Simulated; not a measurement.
The molecule ClF, closed-shell singlet (the spin of the measured ground state).

D_e counts from the fitted minimum to each atom's lowest state at the same level, without counterpoise. The singlet is restricted.

Run with Gaussian orbitals. Each number belongs to the level named beside it.

Give the bond energy D_e at the level BHLYP/def2-TZVPP.

46.7 kcal/mol

What is the computed bond energy D_e (B3LYP/def2-TZVPP)?

60.0 kcal/mol

Predict the bond energy D_e from PBE/def2-TZVPP.

71.8 kcal/mol
